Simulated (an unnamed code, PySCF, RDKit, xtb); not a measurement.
# Solving CH3MgP, step by step, part 2 of 2

Given the formula CH3MgP and nothing else, which arrangement of the atoms is the most stable in the gas at 298.15 K, and what are its properties?

xtb, the unnamed code and PySCF; isolated molecules. The steps go on from the part before.

## 11. c766at at CCSD(T)/def2-TZVPP

input.yaml reads:

```yaml
crystal:
  periodic: [false, false, false]
  atoms:
    - symbol: C
      position_ang: [-2.245345, -0.938284, -1.150317]
    - symbol: Mg
      position_ang: [-0.130448, -0.904302, -1.967731]
    - symbol: P
      position_ang: [-1.521116, -2.323165, -0.306870]
    - symbol: H
      position_ang: [-2.521246, -0.023237, -0.633650]
    - symbol: H
      position_ang: [-2.887609, -1.179575, -1.995913]
    - symbol: H
      position_ang: [-0.992826, -1.593389, 0.799749]
basis:
  gaussian:
    orbitals: def2-TZVPP
magnetization:
  spin_polarized: true
  initial_magnetization: 2
correlation:
  method: ccsd_t
  frozen_orbitals: {P: 5, Mg: 1, C: 1, H: 0}
scf:
  omitted_lower_state_checks: [cluster_reference]
```

The run is started by

```sh
$ dft run input.yaml --threads 2 --pin off --max-ram 4350MiB --events-out events.jsonl --progress --plain --runs-dir runs
```

What it wrote, cut to the lines that bear on the results:

```text
Warning: RAYON_NUM_THREADS=2 ignored (pool sized by the plan → 2); use --threads N
Functional definition: HF
  name "HF"
[...]
944 factors; integrals over basis functions are off by at most 6.9e-4 eV
[...]
mean field -15781.00476447 eV, -579.9412283451 hartree, gradient 2.1e-6 eV, S^2 2.034214; 0 other end points of the search recorded, 0 dependent functions left out
7 core orbitals not correlated: weight in the atoms' cores, before any rotation towards them, 1.000 or more for the frozen orbitals, at most 0.000 for the correlated occupied ones
reference -15781.00476447 eV, -579.9412283451 hartree; 12, 10 occupied and 128, 130 virtual orbitals, 944 factors
second order -13.50374047 eV of doubles, -0.00000000 eV of singles
cycle   1  -14.09773056 eV  change   -5.9e-1 eV  update   8.3e-2
[...]
cycle  11  -14.48902867 eV  change   -1.1e-5 eV  update   1.7e-5
perturbative correction -0.52004018 eV, -0.0191111242 hartree
Total energy: -15796.01383332 eV, -580.4928014518 hartree
Checks for a lower state left out: cluster_reference
```

It took 74 s on 2 threads of Arm Neoverse V1, shared host; peak memory 2.3 GiB.

For c169, c284a the log finds that unrestricted Hartree-Fock orbitals lie lower, a sign to watch the closed-shell reference there.

## 12. Putting it together

Energies in kcal/mol from c169; G adds the thermal terms to the CCSD(T)/def2-TZVPP energy.

| label | SMILES | spin | PBE0-D4/def2-TZVP | HF/def2-TZVPP | MP2/def2-TZVPP | CCSD(T)/def2-TZVPP | G | share at equilibrium | T1 |
| --- | --- | --- | --- | --- | --- | --- | --- | --- | --- |
| c169 | C=[P][MgH] | singlet | 0.0 | 0.0 | 0.0 | 0.0 | 0.0 | 99.9 % | 0.012 |
| c284a | [CH]1[MgH][PH]1 ‡ | singlet | 6.8 | 4.9 | 5.4 | 5.1 | 4.5 | 0.1 % | 0.014 |
| c766at | [CH2]1[Mg][P@H]1 | triplet | 3.6 | -4.5 | 8.5 | 9.8 | 11.7 | < 0.1 % | 0.016 |

‡ marks the bonded skeleton alone, with all bonds drawn single: no Lewis structure was assigned that passes a check against the bond lengths.

Lowest found: c169, `C=[P][MgH]`, a singlet of point group Cs. Bond lengths: C1–P3 1.680 Å, Mg2–P3 2.447 Å, C1–H4 1.093 Å, Mg2–H5 1.704 Å, C1–H6 1.091 Å. Angles: C1–P3–Mg2 86.3°, P3–C1–H4 128.5°, P3–C1–H6 120.0°, P3–Mg2–H5 169.8°, H4–C1–H6 111.5°.

```xyz
6

C    -1.6054    0.4837    0.4873
Mg    1.2374    0.4116    0.0449
P    -0.7392   -0.9554    0.5063
H    -1.2351    1.4979    0.3186
H     2.4193    1.5973   -0.2710
H    -2.6826    0.4745    0.6588
```

## 13. Density, orbitals and dipole (PBE0/def2-TZVPD)

input.yaml reads:

```yaml
crystal:
  periodic: [false, false, false]
  atoms:
    - {symbol: C, position_ang: [-1.605431, 0.483671, 0.487282]}
    - {symbol: Mg, position_ang: [1.237428, 0.411619, 0.044921]}
    - {symbol: P, position_ang: [-0.739185, -0.955381, 0.506301]}
    - {symbol: H, position_ang: [-1.235110, 1.497863, 0.318604]}
    - {symbol: H, position_ang: [2.419343, 1.597264, -0.270995]}
    - {symbol: H, position_ang: [-2.682585, 0.474514, 0.658828]}
basis:
  gaussian:
    orbitals: def2-TZVPD
output:
  forces: true
  orbitals: {seedname: orbitals}
hamiltonian:
  xc: pbe0
```

The run is started by

```sh
$ dft run input.yaml --threads 2 --pin off --max-ram 4350MiB --events-out events.jsonl --progress --plain --runs-dir runs
```

What it wrote, cut to the lines that bear on the results:

```text
Warning: RAYON_NUM_THREADS=2 ignored (pool sized by the plan → 2); use --threads N
Functional definition: PBE0
  name "PBE0"
[...]
927 factors; their error is unknown
[...]
mean field -15810.55189671 eV, -581.0270654272 hartree, gradient 4.0e-5 eV, S^2 0.000000; 0 other end points of the search recorded, 0 dependent functions left out
[...]
reference -15810.55193672 eV, -581.0270668974 hartree; 18, 18 occupied and 124, 124 virtual orbitals, 927 factors
Total energy: -15810.55193672 eV, -581.0270668974 hartree
Atom 0 at    -1.605431     0.483671     0.487282 Å, force    -0.008358    -0.000803     0.001482 eV/Å
Atom 1 at     1.237428     0.411619     0.044921 Å, force     0.001923    -0.002696    -0.000028 eV/Å
Atom 2 at    -0.739185    -0.955381     0.506301 Å, force    -0.002215    -0.004954     0.000871 eV/Å
Atom 3 at    -1.235110     1.497863     0.318604 Å, force     0.000892     0.000438    -0.000234 eV/Å
Atom 4 at     2.419343     1.597264    -0.270995 Å, force     0.011160     0.007221    -0.002535 eV/Å
Atom 5 at    -2.682585     0.474514     0.658828 Å, force    -0.003402     0.000794     0.000444 eV/Å
Dipole moment:     0.100354     0.060979    -0.022480 e Å
```

Run time: 2.5 s. Hardware: 2 threads of Arm Neoverse V1, shared host.

## 14. Frequencies after a tight-binding relaxation (GFN2-xTB)

start.xyz reads:

```xyz
6
c169
C     -1.605431     0.483671     0.487282
Mg     1.237428     0.411619     0.044921
P     -0.739185    -0.955381     0.506301
H     -1.235110     1.497863     0.318604
H      2.419343     1.597264    -0.270995
H     -2.682585     0.474514     0.658828
```

The run is started by

```sh
$ xtb start.xyz --gfn 2 --ohess tight
```

What it wrote, cut to the lines that bear on the results:

```text
* xtb version 6.7.1
[...]
          :  # basis functions                  27          :
[...]
          :  # electrons                        14          :
[...]
          :  Hamiltonian                  GFN2-xTB          :
[...]
          :  net charge                          0          :
          :  unpaired electrons                  0          :
[...]
   *** convergence criteria satisfied after 19 iterations ***
[...]
   *** GEOMETRY OPTIMIZATION CONVERGED AFTER 12 ITERATIONS ***
[...]
   *** convergence criteria satisfied after 3 iterations ***
[...]
         ::                     SUMMARY                     ::
         :::::::::::::::::::::::::::::::::::::::::::::::::::::
         :: total energy              -6.670701261774 Eh    ::
         :: gradient norm              0.000138326328 Eh/a0 ::
         :: HOMO-LUMO gap              1.850318057728 eV    ::
         ::.................................................::
         :: SCC energy                -6.744634678207 Eh    ::
         :: -> isotropic ES            0.029370735650 Eh    ::
         :: -> anisotropic ES          0.005192047232 Eh    ::
         :: -> anisotropic XC          0.002734849694 Eh    ::
         :: -> dispersion             -0.003501482359 Eh    ::
         :: repulsion energy           0.073933416433 Eh    ::
         :: add. restraining           0.000000000000 Eh    ::
         :: total charge              -0.000000000000 e     ::
         :::::::::::::::::::::::::::::::::::::::::::::::::::::
[...]
         7        2.0000           -0.3293460              -8.9620 (HOMO)
         8                         -0.2613478              -7.1116 (LUMO)
[...]
     #   Z          covCN         q      C6AA      α(0)
     1   6          2.973    -0.104    30.607     9.075
     2  12          1.891     0.408   106.895    24.126
     3  15          1.782    -0.155   187.549    25.866
     4   1          0.930     0.042     2.426     2.435
     5   1          0.842    -0.227    13.191     5.694
     6   1          0.928     0.036     2.505     2.475
[...]
          | TOTAL ENERGY               -6.670701261774 Eh   |
          | TOTAL ENTHALPY             -6.635558065413 Eh   |
          | TOTAL FREE ENERGY          -6.669361434121 Eh   |
          | GRADIENT NORM               0.000138378180 Eh/α |
[...]
```

## 15. Electronic excitations (TD-CAM-B3LYP/def2-SVPD)

An in-house driver calls PySCF's response routines at TD-CAM-B3LYP/def2-SVPD; it has no typed input.

What it wrote:

```text
coarse grid: 6200 points
cycle   1  E = -580.9849624266  dE =  4.600e-02  |g| = 1.853e-01  |ddm| = 3.209e+00
cycle   2  E = -580.9977197517  dE = -1.276e-02  |g| = 1.123e-01  |ddm| = 6.930e-01
cycle   3  E = -581.0024499201  dE = -4.730e-03  |g| = 2.086e-02  |ddm| = 3.149e-01
cycle   4  E = -581.0027030815  dE = -2.532e-04  |g| = 3.800e-03  |ddm| = 5.530e-02
cycle   5  E = -581.0027154529  dE = -1.237e-05  |g| = 1.591e-03  |ddm| = 1.331e-02
cycle   6  E = -581.0027165568  dE = -1.104e-06  |g| = 9.230e-04  |ddm| = 4.057e-03
final grid: 50784 points
cycle   7  E = -581.0659101655  dE = -7.261e-06  |g| = 1.085e-03  |ddm| = 1.990e-02
cycle   8  E = -581.0659103027  dE = -1.372e-07  |g| = 9.734e-04  |ddm| = 4.743e-03
cycle   9  E = -581.0659106202  dE = -3.175e-07  |g| = 3.021e-04  |ddm| = 1.677e-03
cycle  10  E = -581.0659106444  dE = -2.423e-08  |g| = 6.672e-05  |ddm| = 3.790e-04
cycle  11  E = -581.0659106472  dE = -2.749e-09  |g| = 2.729e-05  |ddm| = 2.261e-04
cycle  12  E = -581.0659106475  dE = -3.545e-10  |g| = 4.770e-06  |ddm| = 8.002e-05
converged SCF energy = -581.0659106475

Static polarisability (au): isotropic 71.050, principal 52.962 70.799 89.391

Singlet excitations
state   eV       nm        f      main configurations
  1   2.7459    451.5   0.00002   H->L 0.92
  2   4.5378    273.2   0.01536   H->L+1 0.79, H->L+2 0.14
  3   4.7067    263.4   0.00341   H->L+3 0.84
  4   4.8043    258.1   0.23553   H->L+2 0.79, H->L+1 0.15
  5   5.4716    226.6   0.11991   H-1->L 0.92
  6   5.8145    213.2   0.00291   H-3->L 0.41, H-2->L 0.34, H-1->L+2 0.15
  7   5.9362    208.9   0.02756   H-1->L+2 0.77, H-3->L 0.14
  8   6.1685    201.0   0.00330   H-1->L+1 0.91

Triplet excitations (Tamm-Dancoff, eV): 2.2076 2.8550 3.8470
```

The roots found:

| excited state | energy (eV) | strength |
| --- | --- | --- |
| 1 | 2.746 | 0.0000 |
| 2 | 4.538 | 0.0154 |
| 3 | 4.707 | 0.0034 |
| 4 | 4.804 | 0.2355 |
| 5 | 5.472 | 0.1199 |
| 6 | 5.814 | 0.0029 |
| 7 | 5.936 | 0.0276 |
| 8 | 6.168 | 0.0033 |

## 16. NMR shieldings (GIAO PBE0/pcSseg-1)

An in-house driver calls PySCF's response routines at GIAO PBE0/pcSseg-1; it has no typed input.

What it wrote:

```text
coarse grid: 6200 points
cycle   1  E = -580.9255313197  dE =  6.553e-02  |g| = 2.527e-01  |ddm| = 2.402e+00
cycle   2  E = -580.9197291371  dE =  5.802e-03  |g| = 3.009e-01  |ddm| = 7.251e-01
cycle   3  E = -580.9462874773  dE = -2.656e-02  |g| = 8.359e-02  |ddm| = 3.830e-01
cycle   4  E = -580.9484049150  dE = -2.117e-03  |g| = 2.766e-02  |ddm| = 1.271e-01
cycle   5  E = -580.9486318573  dE = -2.269e-04  |g| = 2.720e-03  |ddm| = 3.701e-02
cycle   6  E = -580.9486345153  dE = -2.658e-06  |g| = 7.688e-04  |ddm| = 5.923e-03
final grid: 50784 points
cycle   7  E = -580.9683391485  dE = -6.596e-06  |g| = 5.246e-03  |ddm| = 1.156e-02
cycle   8  E = -580.9683184429  dE =  2.071e-05  |g| = 9.698e-03  |ddm| = 1.087e-02
cycle   9  E = -580.9683458144  dE = -2.737e-05  |g| = 9.983e-04  |ddm| = 9.238e-03
cycle  10  E = -580.9683461301  dE = -3.157e-07  |g| = 1.407e-04  |ddm| = 1.546e-03
cycle  11  E = -580.9683461359  dE = -5.845e-09  |g| = 3.675e-05  |ddm| = 2.452e-04
cycle  12  E = -580.9683461363  dE = -3.839e-10  |g| = 7.078e-06  |ddm| = 4.718e-05
converged SCF energy = -580.9683461363

GIAO shielding tensors (ppm)
atom      isotropic    diamagn.    paramagn.     s11        s22        s33       span
  0 C      -30.584     259.085    -289.669   -230.263    -45.277    183.788    414.052
  1 Mg     466.323     712.024    -245.701    333.520    371.314    694.134    360.614
  2 P     -176.333     967.846   -1144.179   -897.181   -255.612    623.794   1520.975
  3 H       21.834      32.296     -10.462     13.980     22.655     28.868     14.888
  4 H       26.419      27.439      -1.021     23.772     23.947     31.536      7.764
  5 H       21.368      29.280      -7.912     15.236     22.729     26.139     10.904
```

Isotropic shieldings (absolute, not shifts):

| atoms | shielding (ppm) |
| --- | --- |
| C1 | -30.6 |
| Mg2 | 466.3 |
| P3 | -176.3 |
| H4 | 21.83 |
| H5 | 26.42 |
| H6 | 21.37 |

## 17. The cation at the same geometry (PBE0/def2-TZVPD)

input.yaml, as its differences from that of step 13:

```diff
@@ -12,6 +12,7 @@
     orbitals: def2-TZVPD
-output:
-  forces: true
-  orbitals: {seedname: orbitals}
+total_charge: 1
 hamiltonian:
-  xc: pbe0
+  xc: {name: PBE0}
+magnetization:
+  spin_polarized: true
+  initial_magnetization: 1
```

The run is started by

```sh
$ dft run input.yaml --threads 2 --pin off --max-ram 4350MiB --events-out events.jsonl --progress --plain --runs-dir runs
```

What it wrote:

```text
Warning: RAYON_NUM_THREADS=2 ignored (pool sized by the plan → 2); use --threads N
Functional definition: PBE0
  name "PBE0"
  parameter a = 0.25
  parameter kappa = 0.804
  parameter beta = 0.06672455060314922
  exchange = (1 - a)*pbe_x(kappa = kappa, mu = beta*pi^2/3) + a*exact_x
  correlation = pbe_c(beta = beta)
927 factors; their error is unknown
mean field evaluation 1: about -15783.3296 eV, gradient 5.8e1 eV
mean field evaluation 2: about -15682.4727 eV, gradient 1.1e2 eV
mean field evaluation 4: about -15800.8236 eV, gradient 1.3e1 eV
mean field evaluation 8: about -15802.4038 eV, gradient 4.3e-1 eV
mean field evaluation 16: about -15802.4736 eV, gradient 1.8e-2 eV
mean field -15802.47367704 eV, -580.7301963299 hartree, gradient 4.8e-5 eV, S^2 0.778176; 2 other end points of the search recorded, 0 dependent functions left out
reference -15802.47371758 eV, -580.7301978195 hartree; 18, 17 occupied and 124, 125 virtual orbitals, 927 factors
Total energy: -15802.47371758 eV, -580.7301978195 hartree
```

Run time: 4.8 s. Hardware: 2 threads of Arm Neoverse V1, shared host.

Difference from the parent: 8.08 eV.

## 18. The anion at the same geometry (PBE0/def2-TZVPD)

input.yaml, as its differences from that of step 17:

```diff
@@ -12,5 +12,3 @@
     orbitals: def2-TZVPD
-total_charge: 1
-hamiltonian:
-  xc: {name: PBE0}
+total_charge: -1
 magnetization:
@@ -18 +16,5 @@
   initial_magnetization: 1
+hamiltonian:
+  xc: pbe0
+scf:
+  lower_state_search: off
```

The run is started by

```sh
$ dft run input.yaml --threads 2 --pin off --max-ram 4350MiB --events-out events.jsonl --progress --plain --runs-dir runs
```

What it wrote, cut to the lines that bear on the results:

```text
Warning: RAYON_NUM_THREADS=2 ignored (pool sized by the plan → 2); use --threads N
Functional definition: PBE0
  name "PBE0"
[...]
927 factors; their error is unknown
[...]
mean field -15810.80101604 eV, -581.0362203936 hartree, gradient 7.8e-6 eV, S^2 0.762037; 0 other end points of the search recorded, 0 dependent functions left out
reference -15810.80105899 eV, -581.0362219722 hartree; 19, 18 occupied and 123, 124 virtual orbitals, 927 factors
Total energy: -15810.80105899 eV, -581.0362219722 hartree
Checks for a lower state left out: stability, starts, cluster_reference, orbital_swaps, neighbouring_geometries, increment
```

Run time: 2.6 s. Hardware: 2 threads of Arm Neoverse V1, shared host.

Parent less the species with the added electron: 0.25 eV.

## 19. The triplet at the same geometry (PBE0/def2-TZVPD)

input.yaml, as its differences from that of step 18:

```diff
@@ -10,11 +10,4 @@
 basis:
-  gaussian:
-    orbitals: def2-TZVPD
-total_charge: -1
-magnetization:
-  spin_polarized: true
-  initial_magnetization: 1
-hamiltonian:
-  xc: pbe0
-scf:
-  lower_state_search: off
+  gaussian: {orbitals: def2-TZVPD}
+magnetization: {spin_polarized: true, initial_magnetization: 2}
+hamiltonian: {xc: {name: PBE0}}
```

The run is started by

```sh
$ dft run input.yaml --threads 2 --pin off --max-ram 4350MiB --events-out events.jsonl --progress --plain --runs-dir runs
```

What it wrote:

```text
Warning: RAYON_NUM_THREADS=2 ignored (pool sized by the plan → 2); use --threads N
Functional definition: PBE0
  name "PBE0"
  parameter a = 0.25
  parameter kappa = 0.804
  parameter beta = 0.06672455060314922
  exchange = (1 - a)*pbe_x(kappa = kappa, mu = beta*pi^2/3) + a*exact_x
  correlation = pbe_c(beta = beta)
927 factors; their error is unknown
mean field evaluation 1: about -15799.6707 eV, gradient 4.1e1 eV
mean field evaluation 2: about -15768.5401 eV, gradient 7.0e1 eV
mean field evaluation 4: about -15808.2526 eV, gradient 3.5e0 eV
mean field evaluation 8: about -15808.3598 eV, gradient 1.3e-1 eV
mean field evaluation 16: about -15808.4265 eV, gradient 7.5e-4 eV
mean field evaluation 32: about -15808.2676 eV, gradient 2.2e0 eV
mean field -15808.42648116 eV, -580.9489578463 hartree, gradient 1.5e-5 eV, S^2 2.011343; 4 other end points of the search recorded, 0 dependent functions left out
reference -15808.42651981 eV, -580.9489592668 hartree; 19, 17 occupied and 123, 125 virtual orbitals, 927 factors
Total energy: -15808.42651981 eV, -580.9489592668 hartree
```

It took 6 s on 2 threads of Arm Neoverse V1, shared host.

It lies 2.13 eV above the singlet.

## 20. Stability of the closed-shell solution (PBE0/def2-SVP)

run.py reads:

```python
from pyscf import gto, dft

system = gto.Mole()
system.atom = [
    ('C', (-1.605431, 0.483671, 0.487282)),
    ('Mg', (1.237428, 0.411619, 0.044921)),
    ('P', (-0.739185, -0.955381, 0.506301)),
    ('H', (-1.235110, 1.497863, 0.318604)),
    ('H', (2.419343, 1.597264, -0.270995)),
    ('H', (-2.682585, 0.474514, 0.658828)),
]
system.max_memory = 3100
system.basis = 'def2-svp'
system.verbose = 3
system.build()

mf = dft.RKS(system, xc='pbe0')
mf = mf.density_fit(auxbasis='def2-universal-jkfit')
mf.max_cycle = 100
mf.grids.level = 3
mf.kernel()
if not mf.converged:
    mf = mf.newton().run(mf.mo_coeff, mf.mo_occ)

energy = mf.e_tot
print('E(%s) = %.9f' % ('PBE0', energy))
mo_i, mo_e, stable_i, stable_e = mf.stability(internal=True, external=True, return_status=True)
print('stable: internal', stable_i, 'external', stable_e)
```

The run is started by

```sh
$ OMP_NUM_THREADS=2 python run.py
```

What it wrote:

```text
converged SCF energy = -580.794541524691
E(PBE0) = -580.794541525
<class 'pyscf.df.df_jk.DFRKS'> wavefunction is stable in the internal stability analysis
<class 'pyscf.df.df_jk.DFRKS'> wavefunction is stable in the real -> complex stability analysis
<class 'pyscf.df.df_jk.DFRKS'> wavefunction is stable in the RHF/RKS -> UHF/UKS stability analysis
stable: internal True external True
```

## 21. What came out

What follows sums up all 2 parts.

| quantity | value |
| --- | --- |
| lowest structure found | C=[P][MgH], singlet, Cs |
| next finalist | [CH]1[MgH][PH]1 ‡, singlet, 4.5 kcal/mol higher in G |
| share at equilibrium, among the finalists | 99.9 % |
| funnel | 19 starts, 13 minima at GFN2-xTB, 12 screening runs, 1 rescued, 6 relaxed, 3 ranked |
| harmonic wavenumbers, lowest and highest (PBE0-D4/def2-TZVP) | 33 and 3134 cm⁻¹ |
| rotational constants, same geometry | 0.5537, 0.1544, 0.1207 cm⁻¹ |
| dipole moment (PBE0/def2-TZVPD) | 0.57 D |
| HOMO energy (PBE0/def2-TZVPD) | -6.12 eV |
| LUMO energy (PBE0/def2-TZVPD) | -1.90 eV |
| HOMO–LUMO gap (PBE0/def2-TZVPD) | 4.22 eV |
| lowest excitation (TD-CAM-B3LYP/def2-SVPD) | 2.75 eV (f = 0.000) |
| strongest of the states computed, same level | 4.80 eV (f = 0.236) |
| lowest triplet excitation, same level, Tamm-Dancoff | 2.21 eV |
| vertical ionisation energy | 8.08 eV |
| vertical electron affinity | 0.25 eV |
| vertical triplet less singlet | +2.13 eV |

What this shows: The search ends on `C=[P][MgH]`. Among the finalists first place is clear (4.5 kcal/mol); structures outside the list aren't covered. PBE0-D4/def2-TZVP and MP2/def2-TZVPP already put its bonding pattern lowest among the structures in one piece; HF/def2-TZVPP favours the triplet [CH2]1[Mg][P@H]1. A candidate that fell apart on refinement lay below the next finalist; fragments are not ranked, and their entropy would favour them further. The search is not exhaustive (a finite list of starts, one conformer a finalist), so a lower isomer can't be ruled out. Patterns outside the rules of the enumeration were met only by chance. Bonds to the alkali or alkaline-earth atom are largely ionic, and its place along soft bends is ill-defined.

‡ marks the bonded skeleton alone, with all bonds drawn single: no Lewis structure was assigned that passes a check against the bond lengths.
